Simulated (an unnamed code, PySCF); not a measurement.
Molecule: CH7ClNSi2, charge 0, multiplicity 2. It need not be the lowest isomer of its formula. 
Coordinates optimised at B3LYP-D3(BJ)/def2-TZVP (unnamed code):
SMILES: C[Si@@H]([N][SiH3])Cl
```xyz
12

Si     0.7351     0.1557    -0.6065
C      2.1883    -0.9697    -0.3022
Cl     0.7140     1.6022     0.8950
N     -0.6894    -0.7819    -0.6836
Si    -2.2138    -0.9049     0.1118
H      0.8258     0.8946    -1.8832
H      2.2666    -1.7097    -1.0996
H      3.1070    -0.3819    -0.2677
H      2.0769    -1.4892     0.6503
H     -2.1684    -0.5409     1.5484
H     -2.7505    -2.2771    -0.0290
H     -3.0982     0.0486    -0.6096
```
Charge 0, spin multiplicity 2.


Quantity: enthalpy of formation at 298 K (from the atomisation energy, B3LYP-D3(BJ)/def2-TZVP harmonic zero-point and thermal terms from PySCF, and the atoms' enthalpies of formation in the G2/97 table, which holds older values for B and Si; no spin-orbit terms, and no core term in the frozen-core levels), in kJ/mol. Correlated levels leave the core frozen unless marked. Open shells are spin-unrestricted. Spin-orbit coupling is left out. Non-relativistic. The coupled-cluster limit lacks core correlation, which all-electron functionals hold. Basis-set limits of correlation are two-point, X^-3; Hartree-Fock from the larger set.

```
level                            program  enthalpy of formation at 298 K (kJ/mol)
------------------------  --------------  ---------------------------------------
BLYP-D3(BJ)/def2-TZVPD   unnamed + dftd3                                    -80.7
r2SCAN-D3(BJ)/def2-TZVPD  unnamed + dftd3                                   -110.4
r2SCAN-D4/def2-TZVPD     unnamed + dftd4                                   -109.0
PBE0-D3(BJ)/def2-TZVP    unnamed + dftd3                                    -80.5
PBE0-D4/def2-TZVP        unnamed + dftd4                                    -79.2
r2SCANh-D4/def2-TZVPD    unnamed + dftd4                                    -90.6
RPA@PBE/cc-pV(Q+d)Z              unnamed                                    118.7
```

Problem. What does CCSD(T)/CBS(cc-pV(T+d)Z,cc-pV(Q+d)Z) (unnamed code) give?

Solution. -99.8 kJ/mol, so RPA@PBE/cc-pV(Q+d)Z differs from it by 218.5 kJ/mol.
